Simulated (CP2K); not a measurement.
# C2H5N (ethanimine) at GFN2-xTB, part 2 of 2

CP2K 2026.2. Earlier steps stand in the parts before.

## (3) The doublet cation at the same level

qs.inp reads:

```
&FORCE_EVAL
  METHOD QUICKSTEP
  &DFT
    CHARGE 1
    MULTIPLICITY 2
    LSD T
    &QS
      METHOD XTB
      EPS_DEFAULT 1.0E-10
      &XTB
        GFN_TYPE TBLITE
        &TBLITE
          METHOD GFN2
        &END
        CHECK_ATOMIC_CHARGES F
      &END
    &END
    &POISSON
      PERIODIC NONE
      POISSON_SOLVER ANALYTIC
    &END
    &SCF
      SCF_GUESS ATOMIC
      EPS_SCF 1.0E-06
      MAX_SCF 150
      ADDED_MOS 4
      &DIAGONALIZATION
        ALGORITHM STANDARD
      &END
      &MIXING
        METHOD DIRECT_P_MIXING
        ALPHA 0.4
      &END
      &SMEAR ON
        METHOD FERMI_DIRAC
        ELECTRONIC_TEMPERATURE [K] 300
        FIXED_MAGNETIC_MOMENT 1.0
      &END
    &END
    &PRINT
      &MOMENTS
        PERIODIC F
        REFERENCE COM
        MAX_MOMENT 1
      &END
      &MO ON
        ENERGIES T
        OCCUPATION_NUMBERS T
        NDIGITS 6
        &EACH
          QS_SCF 0
        &END
        ADD_LAST NUMERIC
      &END
      &HIRSHFELD OFF
      &END
    &END
  &END
  &SUBSYS
    &CELL
      ABC 14.9 15.3 13.9
      PERIODIC NONE
    &END
    &COORD
      C      6.864000     8.453350     6.972550
      C      7.998300     7.690450     7.572850
      N      8.033000     6.466450     7.882150
      H      7.166800     8.894250     6.017850
      H      5.992900     7.816050     6.808350
      H      6.578500     9.284250     7.624950
      H      8.907100     8.271150     7.765050
      H      7.141000     6.015750     7.664650
    &END
  &END
&END
&GLOBAL
  PROJECT qs
  RUN_TYPE ENERGY
  PRINT_LEVEL MEDIUM
&END
```

On the command line:

```console
$ OMP_NUM_THREADS=1 cp2k.psmp -i qs.inp > qs.out 2>&1
```

What it wrote:

```text
CP2K| version string:                                       CP2K version 2026.2
 CP2K| Input file name                                                    qs.inp

 GLOBAL| Basis set file name                                           BASIS_SET
 GLOBAL| Potential file name                                           POTENTIAL
 GLOBAL| Coordinate file name                                      __STD_INPUT__
 GLOBAL| Method name                                                        CP2K
 GLOBAL| Project name                                                         qs
 GLOBAL| Run type                                                         ENERGY
 GLOBAL| FFT library                                                       FFTW3
 GLOBAL| Diagonalization library                                       ScaLAPACK
 GLOBAL| Global print level                                               MEDIUM
 GLOBAL| Total number of message passing processes                             1
 GLOBAL| Number of threads for this process                                    1
 GLOBAL| CPU model name                                                  UNKNOWN

 CELL| Volume [angstrom^3]:                                          3168.783000
 CELL| Vector a [angstrom]:      14.900     0.000     0.000   |a| =    14.900000
 CELL| Vector b [angstrom]:       0.000    15.300     0.000   |b| =    15.300000
 CELL| Vector c [angstrom]:       0.000     0.000    13.900   |c| =    13.900000
 CELL| Angle (b,c), alpha [degree]:                                    90.000000
 CELL| Angle (a,c), beta  [degree]:                                    90.000000
 CELL| Angle (a,b), gamma [degree]:                                    90.000000
 CELL| Numerically orthorhombic:                                             YES
 CELL| Periodicity                                                          NONE

 GENERATE|  Preliminary Number of Bonds generated:                             0
 GENERATE|  Achieved consistency in connectivity generation.

                  #####   #####        #     #   #     #       #
                 #     # #     #      #    ##### #     #   # #####  ####
                 #     # #           #       #   ###   #       #   #    #
                 #     #  #####     #        #   #  #  #   #   #   ######
                 #   # #       #   #         #   #   # #   #   #   #
                 #    #  #     #  #          #   #  #  # # #   #    #   #
                  #### #  #####  #           #   ###   ##  #   #     ###

                                   GFN2-xTB
                                 Version 0.0

 xTB| Parameter file                                             xTB1_parameters
 xTB| Basis expansion STO-NG                                                   6
 xTB| Basis expansion STO-NG for Hydrogen                                      4
 xTB| Repulsive pair potential accuracy                               0.1000E-09
 xTB| Repulsive enhancement factor                                      0.000000
 xTB| Halogen interaction potential                                            T
 xTB| Halogen interaction potential cutoff radius                         20.000
 xTB| Nonbonded interactions                                                   F
 xTB| vdW potential type:                                              DFTD3(BJ)
 xTB| D3 Dispersion: Parameter                                         dftd3.dat
 xTB| Huckel constants ks kp kd                        1.850     2.250     2.000
 xTB| Huckel constants ksp k2sh                                  2.080     2.850
 xTB| Mataga-Nishimoto exponent                                            2.000
 xTB| Repulsion potential exponent                                         1.500
 xTB| Coordination number scaling kcn(s) kcn(p) kc     0.006    -0.003    -0.005
 xTB| Electronegativity scaling                                           -0.007
 xTB| Halogen potential scaling kxr kx2                          1.300     0.440
 xTB| SCC mixer:                                                       AUTO
 xTB| tblite accuracy:                                                 1.000E+00
 xTB| tblite SCC mixer damping:                                            0.400
 xTB| tblite SCC mixer iterations:                                           250
 xTB| tblite SCC mixer memory:                                               250
 xTB| tblite SCC mixer solver:                                         GVD
 xTB| tblite SCC mixer omega0:                                         1.000E-02
 xTB| tblite SCC mixer min weight:                                     1.000E+00
 xTB| tblite SCC mixer max weight:                                     1.000E+05
 xTB| tblite SCC mixer weight factor:                                  1.000E-02

 ATOMIC KIND INFORMATION

  1. Atomic kind: C                                     Number of atoms:       2

     Orbital Basis Set                                                 C _STO-4G

       Number of orbital shell sets:                                           2
       Number of orbital shells:                                               2
       Number of primitive Cartesian functions:                                8
       Number of Cartesian basis functions:                                    4
       Number of spherical basis functions:                                    4
       Norm type:                                                              3

     AE Potential information for                                         Carbon
       Gaussian exponent of the core charge distribution:               3.373250
       Electronic configuration (s p d ...):                       2   2   0   0

[... 96 lines left out ...]
 Number of occupied orbitals:                                                  9
 Number of molecular orbitals:                                                17

 Spin 2

 Number of electrons:                                                          8
 Number of occupied orbitals:                                                  8
 Number of molecular orbitals:                                                12

 Number of orbital functions:                                                 17
 Number of independent orbital functions:                                     17

 SCF WAVEFUNCTION OPTIMIZATION

  Step     Update method      Time    Convergence         Total energy    Change
  ------------------------------------------------------------------------------
     1 TBLite/Diag 0.40E+00    0.0     0.54788560        -8.3885756464 -8.39E+00
     2 TBLite/Diag 0.40E+00    0.0     0.72190410        -8.7079321602 -3.19E-01
     3 TBLite/Diag 0.40E+00    0.0     0.36538574        -9.1802838435 -4.72E-01
     4 TBLite/Diag 0.40E+00    0.0     0.01788684        -9.1834083776 -3.12E-03
     5 TBLite/Diag 0.40E+00    0.0     0.01214223        -9.1838914475 -4.83E-04
     6 TBLite/Diag 0.40E+00    0.0     0.01109809        -9.1842141353 -3.23E-04
     7 TBLite/Diag 0.40E+00    0.0     0.00563200        -9.1842181482 -4.01E-06
     8 TBLite/Diag 0.40E+00    0.0     0.00408723        -9.1842417385 -2.36E-05
     9 TBLite/Diag 0.40E+00    0.0     0.00053938        -9.1842428568 -1.12E-06
    10 TBLite/Diag 0.40E+00    0.0     0.00035791        -9.1842431236 -2.67E-07
    11 TBLite/Diag 0.40E+00    0.0     0.00007056        -9.1842431359 -1.22E-08
    12 TBLite/Diag 0.40E+00    0.0     0.00004234        -9.1842431376 -1.74E-09
    13 TBLite/Diag 0.40E+00    0.0     0.00001733        -9.1842431383 -6.74E-10
    14 TBLite/Diag 0.40E+00    0.0     0.00000347        -9.1842431383 -1.45E-11
    15 TBLite/Diag 0.40E+00    0.0     0.00000126        -9.1842431383 -3.36E-12
    16 TBLite/Diag 0.40E+00    0.0     0.00000035        -9.1842431383 -1.62E-13

  *** SCF run converged in    16 steps ***

  Core Hamiltonian energy:                                     -9.43424254848719
  Repulsive potential energy:                                   0.14389183006275
  Electrostatic energy:                                         0.11674148108768
  Self-consistent dispersion energy:                           -0.00192179346004
  Non-self consistent dispersion energy:                        0.00000036530030
  Correction for halogen bonding:                               0.00000000000000
  Electronic entropic energy:                                  -0.00000003678424
  Fermi energy:                                                -0.62288415821093

  Total energy:                                                -9.18424313830180
  Total energy (extrapolated to T->0):                         -9.18424311990968

 MULLIKEN POPULATION ANALYSIS

 # Atom  Element  Kind  Atomic population (alpha,beta)   Net charge  Spin moment
      1   C          1           2.157695     1.963437    -0.121133     0.194258
      2   C          1           1.922966     1.961777     0.115258    -0.038811
      3   N          2           2.884015     2.104055     0.011929     0.779960
[... 4 lines of this table left out ...]
      8   H          3           0.354278     0.353753     0.291969     0.000525
 # Total charge and spin         9.000000     8.000000     1.000000

 TB_DIPOLE| Dipole type                                             non-periodic
 TB_DIPOLE| Ref. Point [Bohr]      14.35216064      14.26354290      14.09662428
 TB_DIPOLE| Moment [a.u.]          -0.34934028       0.34800391      -0.21234556
 TB_DIPOLE| Moment [Debye]         -0.88793435       0.88453762      -0.53972853
 TB_DIPOLE| Derivative [a.u.]       0.00000000       0.00000000       0.00000000

 MO| ALPHA EIGENVALUES AND OCCUPATION NUMBERS
 MO|
 MO|  Index      Eigenvalue [a.u.]        Eigenvalue [eV]             Occupation
 MO|      1              -0.939785             -25.572858               1.000000
 MO|      2              -0.874349             -23.792233               1.000000
 MO|      3              -0.843271             -22.946562               1.000000
[... 13 lines of this table left out ...]
 MO|     17               0.250269               6.810162               0.000000
 MO| Sum:                                                               9.000000
 MO| E(Fermi):           -0.562059 a.u.        -15.294401 eV
 MO| Band gap:            0.164518 a.u.          4.476764 eV

 MO| BETA EIGENVALUES AND OCCUPATION NUMBERS
 MO|
 MO|  Index      Eigenvalue [a.u.]        Eigenvalue [eV]             Occupation
 MO|      1              -0.920624             -25.051465               1.000000
 MO|      2              -0.864722             -23.530291               1.000000
 MO|      3              -0.828277             -22.538568               1.000000
[... 8 lines of this table left out ...]
 MO|     12              -0.129369              -3.520304               0.000000
 MO| Sum:                                                               8.000000
 MO| E(Fermi):           -0.683709 a.u.        -18.604679 eV

 ENERGY| Total FORCE_EVAL ( QS ) energy [hartree]             -9.184243138301795

 MEMORY| Estimated peak process memory [MiB]                                 139

 -------------------------------------------------------------------------------
 ----                             MULTIGRID INFO                            ----
 -------------------------------------------------------------------------------
 total grid count     :           380              cutoff [a.u.]            1.00

 -------------------------------------------------------------------------------
 -                                                                             -
 -                                T I M I N G                                  -
 -                                                                             -
 -------------------------------------------------------------------------------
 SUBROUTINE                       CALLS  ASD         SELF TIME        TOTAL TIME
                                MAXIMUM       AVERAGE  MAXIMUM  AVERAGE  MAXIMUM
 CP2K                                 1  1.0    0.003    0.003    0.059    0.059
 qs_energies                          1  2.0    0.000    0.000    0.052    0.052
 scf_env_do_scf                       1  3.0    0.000    0.000    0.048    0.048
 scf_env_do_scf_inner_loop           16  4.0    0.005    0.005    0.048    0.048
 qs_scf_new_mos                      16  5.0    0.000    0.000    0.034    0.034
 calculate_dm_sparse                 34  6.0    0.000    0.000    0.021    0.021
 cp_dbcsr_plus_fm_fm_t               34  7.0    0.000    0.000    0.021    0.021
 dbcsr_multiply_generic              34  8.0    0.001    0.001    0.016    0.016
 make_m2s                            68  9.0    0.001    0.001    0.008    0.008
 copy_dbcsr_to_fm                    64  6.4    0.000    0.000    0.007    0.007
 qs_ks_update_qs_env                 16  5.0    0.000    0.000    0.006    0.006
 qs_diis_b_step                      15  6.0    0.000    0.000    0.006    0.006
 rebuild_ks_matrix                   16  6.0    0.000    0.000    0.006    0.006
 build_tblite_ks_matrix              16  7.0    0.005    0.005    0.006    0.006
 dbcsr_complete_redistribute        131  8.2    0.003    0.003    0.006    0.006
 -------------------------------------------------------------------------------

 -------------------------------------------------------------------------------
```

Wall time 0.3 s (1 thread of Arm Neoverse V1, shared host).

## (4) Outcome

This closing draws on all 2 parts.

Level: GFN2-xTB.

```
                                                quantity         value
                             singlet C2H5N: total energy   -9.71221 Eh
singlet C2H5N: dipole moment (from atomic charges alone)        1.52 D
                              singlet C2H5N: HOMO energy     -10.36 eV
                              singlet C2H5N: LUMO energy      -6.48 eV
                            singlet C2H5N: HOMO–LUMO gap       3.88 eV
                        singlet C2H5N: dispersion energy  -6.84 kJ/mol
                            doublet cation: total energy   -9.18424 Eh
      doublet cation: HOMO energy (highest over α and β)     -18.88 eV
       doublet cation: LUMO energy (lowest over α and β)     -18.25 eV
                       doublet cation: dispersion energy  -5.04 kJ/mol
      vertical ionisation energy (to the doublet cation)     14.367 eV
```

In words: Removing an electron at fixed nuclei costs 14.37 eV (331 kcal/mol). xTB total energies overstate such differences by several eV unless an empirical shift is taken off; none is applied here. The dipole (singlet C2H5N) comes from point charges on the atoms alone, without atomic dipoles, so it is partial.
